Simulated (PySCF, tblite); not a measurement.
Isomers of C4H7N2 (doublet state). Computed values, GFN2-xTB/tblite, gas phase, harmonic and unscaled. The method is semi-empirical: single wavenumbers can be off by several per cent or more. One conformer each. Open shells enter through the occupations alone, without spin polarisation, and single modes of such species can be off by tens of per cent.

Electronic energies: B3LYP/pcH-1 single points on the GFN2-xTB geometries (PySCF, gas phase).

| SMILES | electronic energy, lowest = 0 (kcal/mol) |
| --- | --- |
| N#CCCC[NH] | 4.6 |
| [H]/N=C([CH2])\C=N\C | 3.9 |
| [H]/N=C(C)\C=N\[CH2] | 0.0 |

**Question.** How do GFN2-xTB zero-point energies change the relative energies?

**Answer.** 
```
              SMILES  ZPE (kcal/mol)  of it from modes above 1550 cm⁻¹  electronic (kcal/mol)  with ZPE, lowest = 0 (kcal/mol)  lowest mode (cm⁻¹)  rings
[H]/N=C(C)\C=N\[CH2]            64.0                              35.2                    0.0                              0.0                 118      0
[H]/N=C([CH2])\C=N\C            63.6                              32.9                    3.9                              3.6                  76      0
          N#CCCC[NH]            64.5                              33.2                    4.6                              5.1                  80      0
```

The zero-point energies span 0.9 kcal/mol, from `[H]/N=C([CH2])\C=N\C` to `N#CCCC[NH]`. The order is unchanged.

**Question.** And how do the electronic energies of GFN2-xTB itself compare?

**Answer.** `[H]/N=C(C)\C=N\[CH2]` 0.0; `[H]/N=C([CH2])\C=N\C` 14.1; `N#CCCC[NH]` 21.2 kcal/mol, lowest = 0. Against the energies above, taken from the same isomer `[H]/N=C(C)\C=N\[CH2]`, the largest difference is 16.6 kcal/mol.

**Question.** What do entropy and thermal enthalpy add at 298.15 K and 1 bar (rigid rotor, harmonic oscillator, one conformer each)?

**Answer.** 
```tsv
SMILES	point group	symmetry number	S (cal/(mol K))	H − H(0) (kcal/mol)	ZPE + H − H(0) − TS (kcal/mol)
[H]/N=C(C)\C=N\[CH2]	C1	1	83.3	5.11	44.2
[H]/N=C([CH2])\C=N\C	Cs	1	83.2	5.08	43.9
N#CCCC[NH]	C1	1	84.2	5.07	44.4
```

S holds R ln(2S + 1) for the spin.

Wall time of the runs with 13 atoms in the input: PySCF (3 runs), 32 to 57 s each. They ran on one thread of Arm Neoverse N1 or Arm Neoverse V2. Each time covers all that its run computed. The hosts were shared with other jobs, which can slow a run.
